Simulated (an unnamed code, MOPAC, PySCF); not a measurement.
Noncovalent pair: H2O (SMILES O) (first 3 atoms) with C2H2 (SMILES C#C); geometry from B3LYP-D3(BJ)/def2-TZVP, rigid monomers moved along the line of their centres of mass till O1···H6 is 1.94 Å.
(charge 0, multiplicity 1):
```tsv
atom	x (Å)	y (Å)	z (Å)
O	0.0845	-0.3113	-0.1099
H	0.9437	-0.1383	-0.5090
H	-0.5401	0.2448	-0.5874
C	-0.0410	-0.1350	2.8872
C	-0.0742	0.0106	4.0762
H	-0.0097	-0.2582	1.8252
H	-0.1048	0.1354	5.1308
```

Interaction energies are E(AB) − E(A) − E(B) at the monomers' geometry in the complex; basis-set methods are counterpoise corrected. Rows marked so take none.

Correlated levels freeze the cores. CBS(a, b) extrapolates the correlation energy as X⁻³ and adds the Hartree–Fock energy of set b. Rows in 3-21G, 6-31G*, STO-3G carry no dispersion term and start afresh at each structure (6-31G* with six Cartesian d functions). MP2/6-31G* freezes PySCF's default core. The state that AM1, PM3, PM6 reach isn't checked.

Codes used: unnamed code (Gaussian orbitals); MOPAC for AM1, PM3, PM6 (differences of heats of formation); PySCF for 3-21G rows, 6-31G* rows, STO-3G rows, the dispersion terms.

Other levels give for the interaction energy: PBE/def2-TZVPPD -82.1; B3LYP/def2-TZVPPD -62.1; B3LYP-D3(BJ)/def2-TZVPPD -95.4; wB97M-V/def2-TZVPPD -88.8; CCSD(T)/CBS(aug-cc-pVDZ, aug-cc-pVTZ) -89.1 meV.

Common cheap choices:

```csv
level,interaction energy (meV),"less -89.1 (CCSD(T)/CBS(aug-cc-pVDZ, aug-cc-pVTZ))"
AM1,-29.7,59.5
PM3,-66.2,22.9
PM6,-68.4,20.7
HF/STO-3G (no counterpoise),-164.9,-75.8
HF/3-21G (no counterpoise),-354.6,-265.5
HF/6-31G* (no counterpoise),-100.2,-11.1
B3LYP/6-31G*,-115.5,-26.4
MP2/6-31G* (no counterpoise),-159.8,-70.7
```

The unnamed code is a first-principles code.
